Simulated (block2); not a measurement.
# HBS (hydrogen boron sulfide) at DMRG/STO-6G, part 2 of 2

block2 0.5.4. Earlier steps stand in the parts before.

**3. The triplet: a single-point energy at DMRG/STO-6G**

job.py

```python
import numpy as np
from pyscf import cc, dft, gto, mcscf, mp, scf
from pyblock2._pyscf.ao2mo import integrals as itg
from pyblock2.driver.core import DMRGDriver, SymmetryTypes

mol = gto.M(atom="""
B     -0.038660    -0.014560     0.134750
S      0.399170     0.147640    -1.393290
H     -0.360510    -0.133080     1.258530
""", basis="sto-6g", charge=0, spin=2, verbose=4)
print("nao                      = %d" % (mol.nao))
mf = scf.ROHF(mol)
mf.conv_tol = 1e-10
mf.max_cycle = 200
mf.kernel()
if not mf.converged:
    mf = mf.newton().run(mf.mo_coeff, mf.mo_occ)
print("E(SCF)                   = %.10f" % (mf.e_tot))
# MP2, CCSD and CCSD(T) with the same frozen core
ref = scf.UHF(mol).run(mf.make_rdm1(), conv_tol=1e-10)
pt = mp.MP2(ref, frozen=6).run()
mycc = cc.CCSD(ref, frozen=6)
mycc.max_cycle = 150
mycc.kernel()
print("E(MP2)                   = %.10f" % (pt.e_tot))
if mycc.converged:
    print("CCSD total energy        = %.10f" % (mycc.e_tot))
    print("CCSD(T) total energy     = %.10f" % (mycc.e_tot + mycc.ccsd_t()))
# a few density functionals on the same geometry and basis
ks = dft.UKS(mol, xc="lda,vwn5").set(conv_tol=1e-9, verbose=3).run(mf.make_rdm1())
if ks.converged:
    print("E(SVWN5)                 = %.8f" % (ks.e_tot))
ks = dft.UKS(mol, xc="hse06").set(conv_tol=1e-9, verbose=3).run(mf.make_rdm1())
if ks.converged:
    print(f"E(HSE06)                 = {ks.e_tot:.8f}")
ks = dft.UKS(mol, xc="b3lyp").set(conv_tol=1e-9, verbose=3).run(mf.make_rdm1())
if ks.converged:
    print(f"E(B3LYP)                 = {ks.e_tot:.8f}")
# natural orbitals of MP2 give a compact matrix product state
occ_no, mo = mcscf.addons.make_natural_orbitals(mp.MP2(mf.to_uhf(), frozen=6).run())
mf.mo_coeff = mo
ncas, n_elec, spin, ecore, h1e, g2e, orb_sym = itg.get_rhf_integrals(mf, ncore=6, ncas=9, pg_symm=False, g2e_symm=8)
dmrg = DMRGDriver(scratch="./tmp", symm_type=SymmetryTypes.SU2, stack_mem=1500 << 20, n_threads=1)
dmrg.initialize_system(n_sites=ncas, n_elec=n_elec, spin=spin, orb_sym=orb_sym)
mpo = dmrg.get_qc_mpo(h1e=h1e, g2e=g2e, ecore=ecore, iprint=1)
occs = np.array([1.7] * 4 + [1.0] * 2 + [0.3] * 3)
psi = dmrg.get_random_mps(tag="GS", bond_dim=50, nroots=1, occs=occs)
bond_dims = [50] * 4 + [75] * 2 + [100] * 3
noises = [0.0001] * 4 + [0.0001] * 2 + [1e-05] * 3 + [0]
thrds = [1e-08] * 9
e = dmrg.dmrg(mpo, psi, n_sweeps=15, tol=1e-06, bond_dims=bond_dims, noises=noises, thrds=thrds, iprint=2)
ms, dws, es = dmrg.get_dmrg_results()
print("DW                       = %.3e" % (dws[-1]))
print("final energy             = %.10f" % (e))
dm1 = dmrg.get_1pdm(psi)
print("NOONs                    =", np.round(np.linalg.eigvalsh(dm1)[::-1], 5).tolist())
c_act = mf.mo_coeff[:, 6:15]
dm_ao = c_act @ dm1 @ c_act.T + 2 * mf.mo_coeff[:, :6] @ mf.mo_coeff[:, :6].T
print("dipole / D               =", np.round(scf.hf.dip_moment(mol, dm_ao, verbose=0), 4).tolist())
print("max block entropy        = %.4f" % (max(dmrg.get_bipartite_entanglement(psi))))
# exact diagonalisation in the same space
ci = mcscf.CASCI(mf, 9, (6, 4))
ci.fix_spin_(ss=2)
ci.fcisolver.conv_tol = 1e-10
ci.fcisolver.max_cycle = 200
ci.kernel()
print("exact diagonalisation    = %.10f" % (ci.e_tot))
```

On the command line:

```sh
$ python job.py
```

Output:

```text
[INPUT] verbose = 4
[INPUT] num. atoms = 3
[INPUT] num. electrons = 22
[INPUT] charge = 0
[INPUT] spin (= nelec alpha-beta = 2S) = 2
[INPUT] symmetry False subgroup None
[INPUT] Mole.unit = angstrom
[INPUT] Symbol           X                Y                Z      unit          X                Y                Z       unit  Magmom
[INPUT]  1 B     -0.038660000000  -0.014560000000   0.134750000000 AA   -0.073056811976  -0.027514412374   0.254640595285 Bohr   0.0
[INPUT]  2 S      0.399170000000   0.147640000000  -1.393290000000 AA    0.754321977143   0.278999165031  -2.632936512095 Bohr   0.0
[INPUT]  3 H     -0.360510000000  -0.133080000000   1.258530000000 AA   -0.681265165167  -0.251484752657   2.378277019549 Bohr   0.0

nuclear repulsion = 31.8010848419822
number of shells = 9
number of NR pGTOs = 90
number of NR cGTOs = 15
basis = sto-6g
ecp = {}
CPU time:         0.42
nao                      = 15

******** <class 'pyscf.scf.rohf.ROHF'> ********
method = ROHF
initial guess = minao
damping factor = 0
level_shift factor = 0
DIIS = <class 'pyscf.scf.diis.CDIIS'>
diis_start_cycle = 1
diis_space = 8
diis_damp = 0
SCF conv_tol = 1e-10
SCF conv_tol_grad = None
SCF max_cycles = 200
direct_scf = True
direct_scf_tol = 1e-13
chkfile to save SCF result = tmpf4j9o4pu
max_memory 1800 MB (current use 108 MB)
num. doubly occ = 10  num. singly occ = 2
Set gradient conv threshold to 1e-05
init E= -421.256610197693

[... the frontier-level lines of each cycle are left out ...]

cycle= 1 E= -421.206321468931  delta_E= 0.0503  |g|= 0.16  |ddm|= 1.94
cycle= 2 E= -421.217976561635  delta_E= -0.0117  |g|= 0.0382  |ddm|=  0.2
cycle= 3 E= -421.218746356159  delta_E= -0.00077  |g|= 0.00306  |ddm|= 0.0637
cycle= 4 E= -421.218750073506  delta_E= -3.72e-06  |g|= 0.000318  |ddm|= 0.00416
cycle= 5 E= -421.218750123602  delta_E= -5.01e-08  |g|= 3.76e-05  |ddm|= 0.000612
cycle= 6 E= -421.218750124266  delta_E= -6.64e-10  |g|= 4.79e-06  |ddm|= 7.1e-05
cycle= 7 E= -421.218750124298  delta_E= -3.21e-11  |g|= 1.54e-06  |ddm|= 1.45e-05
Extra cycle  E= -421.218750124302  delta_E= -4.09e-12  |g|= 7.79e-07  |ddm|= 4.48e-06
converged SCF energy = -421.218750124302
E(SCF)                   = -421.2187501243

******** <class 'pyscf.scf.uhf.UHF'> ********
method = UHF
initial guess = minao
damping factor = 0
level_shift factor = 0
DIIS = <class 'pyscf.scf.diis.CDIIS'>
diis_start_cycle = 1
diis_space = 8
diis_damp = 0
SCF conv_tol = 1e-10
SCF conv_tol_grad = None
SCF max_cycles = 50
direct_scf = True
direct_scf_tol = 1e-13
chkfile to save SCF result = tmpsxd3uvse
max_memory 1800 MB (current use 113 MB)
number electrons alpha = 12  beta = 10
Set gradient conv threshold to 1e-05
init E= -421.218750124302
cycle= 1 E= -421.221262396523  delta_E= -0.00251  |g|= 0.0224  |ddm|= 0.0955
cycle= 2 E= -421.221941361708  delta_E= -0.000679  |g|= 0.013  |ddm|= 0.0458
cycle= 3 E= -421.222294067698  delta_E= -0.000353  |g|= 0.00294  |ddm|= 0.053
cycle= 4 E= -421.222313437882  delta_E= -1.94e-05  |g|= 0.000752  |ddm|= 0.0114
cycle= 5 E= -421.22231531772  delta_E= -1.88e-06  |g|= 0.00025  |ddm|= 0.00356
cycle= 6 E= -421.222315576185  delta_E= -2.58e-07  |g|= 8.73e-05  |ddm|= 0.00142
cycle= 7 E= -421.222315604817  delta_E= -2.86e-08  |g|= 1.48e-05  |ddm|= 0.000547
cycle= 8 E= -421.222315605383  delta_E= -5.66e-10  |g|= 2.43e-06  |ddm|= 7.89e-05
cycle= 9 E= -421.22231560539  delta_E= -6.54e-12  |g|= 4.35e-07  |ddm|= 5.85e-06
Extra cycle  E= -421.22231560539  delta_E= 2.27e-13  |g|= 1.89e-07  |ddm|= 9.61e-07
converged SCF energy = -421.22231560539  <S^2> = 2.0142468  2S+1 = 3.0094829

******** <class 'pyscf.mp.ump2.UMP2'> ********
nocc = (np.int64(6), np.int64(4)), nmo = (9, 9)
frozen orbitals 6
max_memory 1800 MB (current use 122 MB)
E(UMP2) = -421.260267401704  E_corr = -0.0379517963148091
E(SCS-UMP2) = -421.263249963732  E_corr = -0.0409343583425066
E_corr(same-spin) = -0.00531668911761267
E_corr(oppo-spin) = -0.0326351071971964

******** <class 'pyscf.cc.uccsd.UCCSD'> ********
CC2 = 0
CCSD nocc = (np.int64(6), np.int64(4)), nmo = (9, 9)
frozen orbitals 6
max_cycle = 150
direct = 0
conv_tol = 1e-07
conv_tol_normt = 1e-06
diis_space = 6
diis_start_cycle = 0
diis_start_energy_diff = 1e+09
max_memory 1800 MB (current use 122 MB)
Init t2, MP2 energy = -0.0379517960829747
Init E_corr(UCCSD) = -0.0379517960830152
cycle = 1  E_corr(UCCSD) = -0.046918263225073  dE = -0.00896646714  norm(t1,t2) = 0.0603708
cycle = 2  E_corr(UCCSD) = -0.0512610739884522  dE = -0.00434281076  norm(t1,t2) = 0.0324294
cycle = 3  E_corr(UCCSD) = -0.0557990863471562  dE = -0.00453801236  norm(t1,t2) = 0.0235895
cycle = 4  E_corr(UCCSD) = -0.0564079822895943  dE = -0.000608895942  norm(t1,t2) = 0.0169946
cycle = 5  E_corr(UCCSD) = -0.0574183031350002  dE = -0.00101032085  norm(t1,t2) = 0.0158075
cycle = 6  E_corr(UCCSD) = -0.0611514077243334  dE = -0.00373310459  norm(t1,t2) = 0.0144561
cycle = 7  E_corr(UCCSD) = -0.0634788364299948  dE = -0.00232742871  norm(t1,t2) = 0.00869193
cycle = 8  E_corr(UCCSD) = -0.0641474565005791  dE = -0.000668620071  norm(t1,t2) = 0.00259903
cycle = 9  E_corr(UCCSD) = -0.0641157151845722  dE = 3.1741316e-05  norm(t1,t2) = 0.000953122
cycle = 10  E_corr(UCCSD) = -0.0641703386369121  dE = -5.46234523e-05  norm(t1,t2) = 0.000494785
cycle = 11  E_corr(UCCSD) = -0.0641383482158725  dE = 3.1990421e-05  norm(t1,t2) = 0.000202057
cycle = 12  E_corr(UCCSD) = -0.0641435269287356  dE = -5.17871286e-06  norm(t1,t2) = 8.83695e-05
[... 9 lines left out ...]
CCSD total energy        = -421.2864691783
[... 41 lines left out ...]
converged SCF energy = -421.848677949232  <S^2> = 2.0051396  2S+1 = 3.0034244
[... 31 lines left out ...]
integral cutoff error =  0.0
[... 30 lines left out ...]
 --> Site =    2-   3 .. Mmps =   26 Ndav =  21 E =   -421.2352144961 Error = 0.00e+00 FLOPS = 1.33e+09 Tdav = 0.00 T = 0.02
[... 2 lines left out ...]
 --> Site =    5-   6 .. Mmps =   50 Ndav =  10 E =   -421.2693655526 Error = 5.70e-08 FLOPS = 1.85e+09 Tdav = 0.00 T = 0.02
[... 11 lines left out ...]
 <-- Site =    7-   8 .. Mmps =    3 Ndav =   1 E =   -421.2724540166 Error = 0.00e+00 FLOPS = 4.08e+08 Tdav = 0.00 T = 0.00
[... 2 lines left out ...]
 <-- Site =    4-   5 .. Mmps =   50 Ndav =  13 E =   -421.2925061723 Error = 9.18e-05 FLOPS = 3.50e+09 Tdav = 0.03 T = 0.07
[... 2 lines left out ...]
 <-- Site =    1-   2 .. Mmps =   50 Ndav =   4 E =   -421.2942683712 Error = 6.49e-09 FLOPS = 1.38e+09 Tdav = 0.00 T = 0.01
[... 11 lines left out ...]
 --> Site =    1-   2 .. Mmps =   15 Ndav =   1 E =   -421.2942683712 Error = 0.00e+00 FLOPS = 1.03e+09 Tdav = 0.00 T = 0.01
[... 2 lines left out ...]
 --> Site =    4-   5 .. Mmps =   50 Ndav =  10 E =   -421.2950646441 Error = 2.15e-04 FLOPS = 3.36e+09 Tdav = 0.02 T = 0.07
[... 2 lines left out ...]
 --> Site =    7-   8 .. Mmps =   26 Ndav =   1 E =   -421.2945464725 Error = 1.36e-20 FLOPS = 3.55e+08 Tdav = 0.00 T = 0.01
[... 11 lines left out ...]
 <-- Site =    5-   6 .. Mmps =   34 Ndav =   2 E =   -421.2945464945 Error = 0.00e+00 FLOPS = 2.19e+09 Tdav = 0.00 T = 0.01
[... 2 lines left out ...]
 <-- Site =    2-   3 .. Mmps =   50 Ndav =   3 E =   -421.2945600729 Error = 1.89e-07 FLOPS = 2.17e+09 Tdav = 0.00 T = 0.02
[... 11 lines left out ...]
 --> Site =    0-   1 .. Mmps =    4 Ndav =   1 E =   -421.2945614201 Error = 0.00e+00 FLOPS = 3.16e+08 Tdav = 0.00 T = 0.00
[... 2 lines left out ...]
 --> Site =    3-   4 .. Mmps =   75 Ndav =   5 E =   -421.2945728673 Error = 1.61e-07 FLOPS = 3.55e+09 Tdav = 0.01 T = 0.06
[... 2 lines left out ...]
 --> Site =    6-   7 .. Mmps =   75 Ndav =   1 E =   -421.2952610904 Error = 1.42e-18 FLOPS = 1.32e+09 Tdav = 0.00 T = 0.02
[... 11 lines left out ...]
 <-- Site =    6-   7 .. Mmps =   10 Ndav =   1 E =   -421.2952610904 Error = 0.00e+00 FLOPS = 1.29e+09 Tdav = 0.00 T = 0.01
[... 2 lines left out ...]
 <-- Site =    3-   4 .. Mmps =   75 Ndav =  10 E =   -421.2956162283 Error = 3.97e-06 FLOPS = 3.79e+09 Tdav = 0.06 T = 0.13
[... 2 lines left out ...]
 <-- Site =    0-   1 .. Mmps =   40 Ndav =   1 E =   -421.2956100455 Error = 6.94e-20 FLOPS = 6.29e+08 Tdav = 0.00 T = 0.01
[... 11 lines left out ...]
 --> Site =    2-   3 .. Mmps =   59 Ndav =   2 E =   -421.2956101058 Error = 0.00e+00 FLOPS = 2.50e+09 Tdav = 0.00 T = 0.03
[... 2 lines left out ...]
 --> Site =    5-   6 .. Mmps =  100 Ndav =   3 E =   -421.2957591820 Error = 5.92e-09 FLOPS = 2.82e+09 Tdav = 0.00 T = 0.04
[... 11 lines left out ...]
 <-- Site =    7-   8 .. Mmps =    3 Ndav =   1 E =   -421.2957591818 Error = 0.00e+00 FLOPS = 8.42e+08 Tdav = 0.00 T = 0.00
[... 2 lines left out ...]
 <-- Site =    4-   5 .. Mmps =  100 Ndav =   4 E =   -421.2957657205 Error = 1.60e-06 FLOPS = 3.91e+09 Tdav = 0.02 T = 0.11
[... 2 lines left out ...]
 <-- Site =    1-   2 .. Mmps =  100 Ndav =   1 E =   -421.2957978789 Error = 3.20e-11 FLOPS = 1.63e+09 Tdav = 0.00 T = 0.03
[... 11 lines left out ...]
 --> Site =    1-   2 .. Mmps =   16 Ndav =   1 E =   -421.2957978789 Error = 0.00e+00 FLOPS = 1.61e+09 Tdav = 0.00 T = 0.02
 --> Site =    2-   3 .. Mmps =   62 Ndav =   1 E =   -421.2957978789 Error = 0.00e+00 FLOPS = 2.75e+09 Tdav = 0.00 T = 0.03
 --> Site =    3-   4 .. Mmps =  100 Ndav =   4 E =   -421.2957994617 Error = 3.81e-07 FLOPS = 4.18e+09 Tdav = 0.04 T = 0.13
 --> Site =    4-   5 .. Mmps =  100 Ndav =   5 E =   -421.2958149499 Error = 5.26e-06 FLOPS = 3.93e+09 Tdav = 0.03 T = 0.13
 --> Site =    5-   6 .. Mmps =  100 Ndav =   3 E =   -421.2958041662 Error = 7.53e-09 FLOPS = 2.77e+09 Tdav = 0.00 T = 0.04
 --> Site =    6-   7 .. Mmps =  100 Ndav =   1 E =   -421.2958041662 Error = 4.46e-19 FLOPS = 1.56e+09 Tdav = 0.00 T = 0.02
 --> Site =    7-   8 .. Mmps =   53 Ndav =   1 E =   -421.2958041662 Error = 3.31e-20 FLOPS = 8.07e+08 Tdav = 0.00 T = 0.01
[... 7 lines left out ...]

Sweep =    9 | Direction = backward | Bond dimension =  100 | Noise =  0.00e+00 | Dav threshold =  1.00e-07
 <-- Site =    7-   8 .. Mmps =    3 Ndav =   1 E =   -421.2958041662 Error = 0.00e+00 FLOPS = 7.92e+08 Tdav = 0.00 T = 0.00
 <-- Site =    6-   7 .. Mmps =   10 Ndav =   1 E =   -421.2958041662 Error = 0.00e+00 FLOPS = 1.49e+09 Tdav = 0.00 T = 0.01
 <-- Site =    5-   6 .. Mmps =   34 Ndav =   1 E =   -421.2958041662 Error = 0.00e+00 FLOPS = 2.65e+09 Tdav = 0.00 T = 0.03
 <-- Site =    4-   5 .. Mmps =  100 Ndav =   4 E =   -421.2958149363 Error = 3.28e-06 FLOPS = 3.92e+09 Tdav = 0.02 T = 0.11
 <-- Site =    3-   4 .. Mmps =  100 Ndav =   4 E =   -421.2958424749 Error = 2.45e-07 FLOPS = 4.19e+09 Tdav = 0.04 T = 0.12
 <-- Site =    2-   3 .. Mmps =   98 Ndav =   2 E =   -421.2958416082 Error = 1.33e-19 FLOPS = 2.89e+09 Tdav = 0.00 T = 0.04
 <-- Site =    1-   2 .. Mmps =   63 Ndav =   1 E =   -421.2958416082 Error = 6.88e-20 FLOPS = 1.65e+09 Tdav = 0.00 T = 0.03
 <-- Site =    0-   1 .. Mmps =   22 Ndav =   1 E =   -421.2958416082 Error = 7.23e-20 FLOPS = 6.10e+08 Tdav = 0.00 T = 0.01
Time elapsed =      2.885 | E =    -421.2958424749 | DE = -2.75e-05 | DW = 3.27521e-06
Time sweep =        0.354 | 258 MFLOP/SWP
 | Dmem = 980 KB (9%) | Imem = 103 KB (97%) | Hmem = 14.3 MB | Wmem = 48.8 KB | Pmem = 0 B
 | Tread = 0.003 | Twrite = 0.004 | Tfpread = 0.003 | Tfpwrite = 0.003 | Tmporead = 0.000
 | data = 2.57 MB | cpsd = 1.92 MB | Tasync = 0.000
 | Trot = 0.014 | Tctr = 0.000 | Tint = 0.000 | Tmid = 0.000 | Tdctr = 0.000 | Tdiag = 0.003 | Tinfo = 0.007
 | Teff = 0.242 | Tprt = 0.000 | Teig = 0.069 | Tblk = 0.328 | Tmve = 0.026 | Tdm = 0.000 | Tsplt = 0.004 | Tsvd = 0.000 | Torth = 0.000

Sweep =   10 | Direction =  forward | Bond dimension =  100 | Noise =  0.00e+00 | Dav threshold =  1.00e-07
 --> Site =    0-   1 .. Mmps =    4 Ndav =   1 E =   -421.2958416082 Error = 0.00e+00 FLOPS = 5.11e+08 Tdav = 0.00 T = 0.00
 --> Site =    1-   2 .. Mmps =   16 Ndav =   1 E =   -421.2958416082 Error = 0.00e+00 FLOPS = 1.69e+09 Tdav = 0.00 T = 0.02
 --> Site =    2-   3 .. Mmps =   61 Ndav =   1 E =   -421.2958416082 Error = 0.00e+00 FLOPS = 2.82e+09 Tdav = 0.00 T = 0.03
 --> Site =    3-   4 .. Mmps =  100 Ndav =   3 E =   -421.2958424901 Error = 2.43e-07 FLOPS = 4.22e+09 Tdav = 0.03 T = 0.11
 --> Site =    4-   5 .. Mmps =  100 Ndav =   4 E =   -421.2958573583 Error = 4.28e-06 FLOPS = 3.94e+09 Tdav = 0.02 T = 0.12
 --> Site =    5-   6 .. Mmps =  100 Ndav =   2 E =   -421.2958435206 Error = 1.27e-19 FLOPS = 2.78e+09 Tdav = 0.00 T = 0.04
 --> Site =    6-   7 .. Mmps =   72 Ndav =   1 E =   -421.2958435206 Error = 5.93e-20 FLOPS = 1.66e+09 Tdav = 0.00 T = 0.02
 --> Site =    7-   8 .. Mmps =   38 Ndav =   1 E =   -421.2958435206 Error = 1.67e-20 FLOPS = 6.17e+08 Tdav = 0.00 T = 0.01
Time elapsed =      3.246 | E =    -421.2958573583 | DE = -1.49e-05 | DW = 4.28165e-06
Time sweep =        0.361 | 221 MFLOP/SWP
 | Dmem = 980 KB (9%) | Imem = 103 KB (97%) | Hmem = 14.2 MB | Wmem = 48.7 KB | Pmem = 0 B
 | Tread = 0.005 | Twrite = 0.004 | Tfpread = 0.005 | Tfpwrite = 0.003 | Tmporead = 0.000
 | data = 2.89 MB | cpsd = 2.15 MB | Tasync = 0.000
 | Trot = 0.016 | Tctr = 0.000 | Tint = 0.000 | Tmid = 0.000 | Tdctr = 0.003 | Tdiag = 0.003 | Tinfo = 0.017
 | Teff = 0.245 | Tprt = 0.000 | Teig = 0.059 | Tblk = 0.322 | Tmve = 0.038 | Tdm = 0.000 | Tsplt = 0.005 | Tsvd = 0.000 | Torth = 0.000

Sweep =   11 | Direction = backward | Bond dimension =  100 | Noise =  0.00e+00 | Dav threshold =  1.00e-07
 <-- Site =    7-   8 .. Mmps =    3 Ndav =   1 E =   -421.2958435206 Error = 0.00e+00 FLOPS = 6.24e+08 Tdav = 0.00 T = 0.00
 <-- Site =    6-   7 .. Mmps =   10 Ndav =   1 E =   -421.2958435206 Error = 0.00e+00 FLOPS = 1.71e+09 Tdav = 0.00 T = 0.02
 <-- Site =    5-   6 .. Mmps =   35 Ndav =   1 E =   -421.2958435206 Error = 0.00e+00 FLOPS = 2.64e+09 Tdav = 0.00 T = 0.03
 <-- Site =    4-   5 .. Mmps =  100 Ndav =   4 E =   -421.2958573637 Error = 4.26e-06 FLOPS = 3.93e+09 Tdav = 0.02 T = 0.11
 <-- Site =    3-   4 .. Mmps =  100 Ndav =   3 E =   -421.2958478844 Error = 2.63e-07 FLOPS = 4.20e+09 Tdav = 0.03 T = 0.11
 <-- Site =    2-   3 .. Mmps =   95 Ndav =   2 E =   -421.2958469764 Error = 1.29e-19 FLOPS = 2.85e+09 Tdav = 0.00 T = 0.04
 <-- Site =    1-   2 .. Mmps =   62 Ndav =   1 E =   -421.2958469764 Error = 5.34e-20 FLOPS = 1.73e+09 Tdav = 0.00 T = 0.03
 <-- Site =    0-   1 .. Mmps =   24 Ndav =   1 E =   -421.2958469764 Error = 5.85e-20 FLOPS = 6.08e+08 Tdav = 0.00 T = 0.01
Time elapsed =      3.598 | E =    -421.2958573637 | DE = -5.42e-09 | DW = 4.25772e-06
Time sweep =        0.353 | 225 MFLOP/SWP
 | Dmem = 981 KB (10%) | Imem = 103 KB (97%) | Hmem = 14.3 MB | Wmem = 49.1 KB | Pmem = 0 B
 | Tread = 0.003 | Twrite = 0.004 | Tfpread = 0.003 | Tfpwrite = 0.003 | Tmporead = 0.000
 | data = 2.55 MB | cpsd = 1.87 MB | Tasync = 0.000
 | Trot = 0.014 | Tctr = 0.000 | Tint = 0.000 | Tmid = 0.000 | Tdctr = 0.000 | Tdiag = 0.003 | Tinfo = 0.007
 | Teff = 0.243 | Tprt = 0.000 | Teig = 0.061 | Tblk = 0.326 | Tmve = 0.026 | Tdm = 0.000 | Tsplt = 0.004 | Tsvd = 0.000 | Torth = 0.000

DW                       = 4.258e-06
final energy             = -421.2958573637
NOONs                    = [1.99754, 1.97588, 1.96218, 1.48652, 1.48542, 0.51643, 0.51534, 0.0444, 0.0163]
dipole / D               = [0.402, 0.1488, -1.4032]
max block entropy        = 1.3168

******** <class 'pyscf.mcscf.casci.CASCI'> ********
CAS (6e+4e, 9o), ncore = 6, nvir = 0
natorb = False
canonicalization = True
sorting_mo_energy = False
max_memory 1800 MB (current use 277 MB)
******** <class 'pyscf.fci.addons.SpinPenaltyFCISolver'> ********
max. cycles = 200
conv_tol = 1e-10
davidson only = True
linear dependence = 1e-12
level shift = 0.001
max iter space = 12
max_memory 1800 MB
nroots = 1
pspace_size = 400
spin = None
Density matrix diagonal elements [1.99723804 1.97236504 1.96525142 1.48099609 1.41052342 0.59133216
 0.52086407 0.04407259 0.01735717]
CASCI converged
CASCI E = -421.295867113702  E(CI) = -21.3899489368354  S^2 = 2.0000000
exact diagonalisation    = -421.2958671137
```

Run time: 8.7 s. Hardware: 1 thread of Arm Neoverse V2, shared host; peak memory 0.26 GiB.

**4. What came out**

The summary covers parts 1 to 2.

Level: DMRG/STO-6G, 6 core orbitals frozen.

```
                                                                   quantity          value
                                           run 1, DMRG/STO-6G: total energy  -421.48481 Eh
run 1, DMRG/STO-6G: dipole moment (of the density that the program reports)         0.16 D
                         run 1, DMRG/STO-6G: T1 diagnostic of the CCSD step          0.031
                                                      triplet: total energy  -421.29586 Eh
           triplet: dipole moment (of the density that the program reports)         1.47 D
                           vertical energy of the triplet above the singlet       5.142 eV
```

What this shows: At this shape the triplet lies 5.14 eV (119 kcal/mol) above the singlet. In a minimal basis such a difference can be off by several eV, whatever the method. The T1 diagnostic (run 1, DMRG/STO-6G) of 0.031 is above the customary mark for such species, so a single reference may not serve.
